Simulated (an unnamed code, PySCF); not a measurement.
Species: C3H11ClSi2, charge 0, multiplicity 1. 
Geometry from a B3LYP-D3(BJ)/def2-TZVP (unnamed code) optimisation:
SMILES: C[SiH2][Si](C)(C)Cl
```xyz
17

C      2.7038    -0.7468     0.1820
Si     1.1829    -1.0681    -0.8771
Si    -0.7062    -0.0537     0.0679
C     -1.0934    -0.7326     1.7693
C     -2.2128    -0.1228    -1.0384
Cl    -0.1957     1.9685     0.3137
H      2.5816    -1.1784     1.1771
H      3.5977    -1.1813    -0.2682
H      2.8634     0.3264     0.2970
H      0.9419    -2.5321    -1.0004
H      1.3823    -0.5342    -2.2493
H     -1.9286    -0.1920     2.2193
H     -0.2336    -0.6437     2.4347
H     -1.3652    -1.7891     1.7015
H     -3.0485     0.4153    -0.5864
H     -2.0056     0.3225    -2.0122
H     -2.5180    -1.1605    -1.1955
```
Charge 0, spin multiplicity 1.


Wanted: enthalpy of formation at 298 K (from the atomisation energy, B3LYP-D3(BJ)/def2-TZVP harmonic zero-point and thermal terms from PySCF, and the atoms' enthalpies of formation in the G2/97 table, which holds older values for B and Si; no spin-orbit terms, and no core term in the frozen-core levels), in eV. Cores are frozen in the correlated levels unless marked. UHF or UKS for open shells. No spin-orbit coupling. Non-relativistic. The coupled-cluster limit lacks core correlation, which all-electron functionals hold. CBS(X,Y): correlation extrapolated as X^-3; Hartree-Fock from the larger set. [CCSD(T)-MP2]/basis is that difference in the basis named.

| level | program | enthalpy of formation at 298 K (eV) | minus last row |
|---|---|---|---|
| HF/STO-3G | unnamed code | -3.42 | -0.23 |
| PBE/def2-TZVPD | unnamed code | -3.03 | 0.16 |
| revPBE-D4/def2-TZVPD | unnamed code + dftd4 | -2.39 | 0.80 |
| r2SCAN/def2-TZVPD | unnamed code | -3.11 | 0.08 |
| PBE0/def2-SVP | unnamed code | -2.81 | 0.38 |
| PBE0-D4/def2-TZVP | unnamed code + dftd4 | -3.12 | 0.07 |
| BHLYP-D3(BJ)/def2-TZVPD | unnamed code + dftd3 | -2.14 | 1.05 |
| r2SCAN0-D4/def2-TZVPD | unnamed code + dftd4 | -2.81 | 0.38 |
| r2SCAN0/def2-TZVPD | unnamed code | -2.66 | 0.53 |
| HSE06-D4/def2-TZVPD | unnamed code + dftd4 | -3.17 | 0.02 |
| HSE06/def2-TZVPD | unnamed code | -2.79 | 0.40 |
| CAM-B3LYP/def2-TZVPD | unnamed code | -2.75 | 0.44 |
| PBE-QIDH/def2-TZVPD | unnamed code | -2.58 | 0.61 |
| MP2/cc-pV(Q+d)Z | unnamed code | -2.88 | 0.31 |
| RI-MP2/aug-cc-pV(T+d)Z | unnamed code | -2.26 | 0.93 |
| RI-MP2/CBS(aug-cc-pV(T+d)Z,aug-cc-pV(Q+d)Z) | unnamed code | -3.51 | -0.32 |
| SCS-MP2/STO-3G | unnamed code | -9.12 | -5.93 |
| SCS-MP2/6-31G | unnamed code | 7.60 | 10.79 |
| CCSD(T)/aug-cc-pV(T+d)Z | unnamed code | -1.95 | 1.24 |
| RI-MP2/CBS(aug-cc-pV(T+d)Z,aug-cc-pV(Q+d)Z)+[CCSD(T)-MP2]/aug-cc-pV(T+d)Z | unnamed code | -3.20 | -0.01 |
| CCSD(T)/CBS(cc-pV(T+d)Z,cc-pV(Q+d)Z) | unnamed code | -3.19 | 0.00 |
